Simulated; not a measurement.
Geometry (Å), basis aug-cc-pVDZ:
```xyz
4

C     -0.67247     0.01574    -0.02266
C      0.61859    -0.17101     0.20268
H     -1.14943     0.65548    -0.76887
H      1.47271     0.27619    -0.31121
```

Output of a run of the program:

```
WARN dft: RAYON_NUM_THREADS=1 ignored (pool sized by the plan → 1); use --threads N
Functional definition: HF
integrals: 0.06 GiB planned
646 factors; integrals over basis functions are off by at most 7.4e-4 eV
mean field: 0.11 GiB planned
mean field evaluation 1: about -2086.3440 eV, gradient 1.3e1 eV
mean field evaluation 2: about -2086.3442 eV, gradient 1.3e1 eV
mean field evaluation 4: about -2087.9510 eV, gradient 1.9e0 eV
mean field evaluation 8: about -2088.0045 eV, gradient 1.2e-4 eV
mean field evaluation 16: about -2088.0033 eV, gradient 2.1e-1 eV
mean field evaluation 32: about -2086.9458 eV, gradient 1.2e-6 eV
mean field evaluation 64: about -2087.9924 eV, gradient 7.8e-1 eV
mean field evaluation 96: about -2084.5044 eV, gradient 3.8e-4 eV
mean field evaluation 128: about -2084.5044 eV, gradient 1.9e-4 eV
mean field -2088.00446875 eV, -76.7327489263 hartree, gradient 1.8e-6 eV, S^2 2.007046; 11 other end points of the search recorded, 0 dependent functions left out
determinant -2088.00446875 eV, -76.7327489263 hartree, with singles and doubles -2094.70572555 eV, -76.9790155715 hartree
determinant -2086.94581586 eV, -76.6938441504 hartree, with singles and doubles -2093.70212146 eV, -76.9421338014 hartree
determinant -2084.50438691 eV, -76.6041232911 hartree, with singles and doubles -2091.71331999 eV, -76.8690466954 hartree
2 core orbitals not correlated
reference -2088.00446875 eV, -76.7327489263 hartree; 6, 4 occupied and 56, 58 virtual orbitals, 646 factors
densities: 0.32 GiB planned
second order -5.83999755 eV of doubles, -0.00000000 eV of singles
coupled cluster: 0.24 GiB planned
cycle   1  -6.68397404 eV  change   -2.1e-1 eV  update   1.9e-2
cycle   2  -6.69556622 eV  change   -1.2e-2 eV  update   5.8e-3
cycle   3  -6.69793483 eV  change   -2.4e-3 eV  update   2.4e-3
cycle   4  -6.69881276 eV  change   -8.8e-4 eV  update   8.2e-4
cycle   5  -6.69924137 eV  change   -4.3e-4 eV  update   3.2e-4
cycle   6  -6.69951437 eV  change   -2.7e-4 eV  update   1.8e-4
cycle   7  -6.69973529 eV  change   -2.2e-4 eV  update   1.0e-4
cycle   8  -6.69984125 eV  change   -1.1e-4 eV  update   5.0e-5
cycle   9  -6.69985741 eV  change   -1.6e-5 eV  update   1.9e-5
cycle  10  -6.69986167 eV  change   -4.3e-6 eV  update   6.9e-6
cycle  11  -6.69986261 eV  change   -9.4e-7 eV  update   2.6e-6
cycle  12  -6.69986232 eV  change    2.8e-7 eV  update   1.1e-6
cycle  13  -6.69986230 eV  change    2.0e-8 eV  update   4.7e-7
cycle  14  -6.69986225 eV  change    5.7e-8 eV  update   2.3e-7
cycle  15  -6.69986221 eV  change    3.6e-8 eV  update   1.1e-7
coupled cluster: 0.24 GiB planned
perturbative correction -0.26453071 eV, -0.0097213243 hartree
the calculation of the forces begins
Total energy: -2094.96886167 eV, -76.9886856455 hartree
Atom 0 at    -0.672467     0.015737    -0.022664 Å, force    -1.909622     0.021483    -0.037404 eV/Å
Atom 1 at     0.618587    -0.171014     0.202676 Å, force     1.741282    -0.506620     0.599824 eV/Å
Atom 2 at    -1.149425     0.655476    -0.768871 Å, force    -0.181164     0.280949    -0.327521 eV/Å
Atom 3 at     1.472706     0.276185    -0.311205 Å, force     0.349504     0.204188    -0.234899 eV/Å
Dipole moment:     0.052579     0.151528    -0.175667 e Å
```

Problem. Write an input that produces this run.

Solution. This is not unique; one that fits is 
Input:
```yaml
crystal:
  periodic: [false, false, false]
  atoms:
    - {symbol: C, position_ang: [-0.67246682, 0.01573693, -0.02266366]}
    - {symbol: C, position_ang: [0.61858668, -0.17101379, 0.20267637]}
    - {symbol: H, position_ang: [-1.14942520, 0.65547605, -0.76887108]}
    - {symbol: H, position_ang: [1.47270601, 0.27618510, -0.31120519]}
basis:
  gaussian:
    orbitals: aug-cc-pVDZ
magnetization: {spin_polarized: true, initial_magnetization: 2}
correlation: {method: ccsd_t, electrons: outside_noble_gas}
output: {forces: true}
```
